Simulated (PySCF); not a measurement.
Geometries of 2 isomers of [C4H6O]+ (charge +1 and doublet state), from PySCF 2.14.0, PBE0-D3(BJ)/def2-SVP geometry optimisation, gas phase. One conformer each, no zero-point energy, no frequencies.

Problem. Which isomer lies lower at this level?
A.
```xyz
11
angstrom
C      2.530    0.221    0.475
C      1.398   -0.245    0.328
C      0.096   -0.735    0.153
C     -0.991    0.569   -0.058
O     -2.226    0.064   -0.129
H      3.532    0.606    0.609
H     -0.306   -1.248    1.039
H     -0.017   -1.326   -0.770
H     -0.635    1.092   -0.959
H     -0.871    1.145    0.869
H     -2.500   -0.138   -1.039
```
B.
```xyz
11
angstrom
O      2.346   -0.179   -0.236
C      1.192   -0.089   -0.121
C      0.060    0.915   -0.564
C     -1.033    0.077    0.093
C      0.031   -0.919    0.548
H      0.317    1.886   -0.105
H      0.097    0.953   -1.667
H     -1.557    0.582    0.912
H     -1.763   -0.338   -0.611
H      0.271   -0.966    1.625
H      0.050   -1.915    0.073
```

Solution. B. That is `[O+]=C1CCC1` [radical], 41.9 kcal/mol below the other.

| SMILES | atoms numbered as above | E (Eh) | relative (kcal/mol) | relative (kJ/mol) | dipole about centre of mass (D) | ⟨S²⟩ |
| --- | --- | --- | --- | --- | --- | --- |
| [O+]=C1CCC1 | [O+:1]=[C:2]1[CH2:3][CH2:4][CH2:5]1 | -230.46112 | 0.0 | 0.0 | 1.93 | 0.758 |
| [CH+]=[C]CCO | [CH+:1]=[C:2][CH2:3][CH2:4][OH:5] | -230.39440 | 41.9 | 175.2 | 1.97 | 0.763 |

As drawn, the lower has a four-membered ring, which the higher lacks; the higher has an O–H bond, which the lower lacks.

Cost: of two timed runs behind this (PBE0-D3(BJ)/def2-SVP geometry optimisation; inputs of 11 atoms), the shorter took 33 s of wall time and the longer 2.2 min, on one thread (processor not recorded).
